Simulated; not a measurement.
We consider cubic perovskite KNbO₃ (cubic high-temperature phase), described by BLYP (PAW).

Run with plane-wave cutoff 520 eV, 8×8×8 k mesh, Fermi–Dirac smearing 0.01 eV, no spin polarisation, scalar-relativistic PAW data made under PBE.

Properties against volume:

```
V (Å³/atom)  P (GPa)  direct gap at Γ (eV)  smallest gap on the k mesh (eV)
-----------  -------  --------------------  -------------------------------
12.593         11.78                 2.307                            1.662
12.861          7.41                 2.266                            1.616
13.128          3.50                 2.223                            1.571
13.396          0.00                 2.179                            1.526
13.664         -3.13                 2.135                            1.483
13.932         -5.94                 2.090                            1.440
14.200         -8.44                 2.046                            1.399
```

The fundamental gap (1.53 eV at the equilibrium volume, with added k points) lies elsewhere than Γ–Γ.

Note: the relaxation could not lower the start's symmetry, so the cell can be a saddle point above a distorted one.

Spin–orbit coupling is not included.
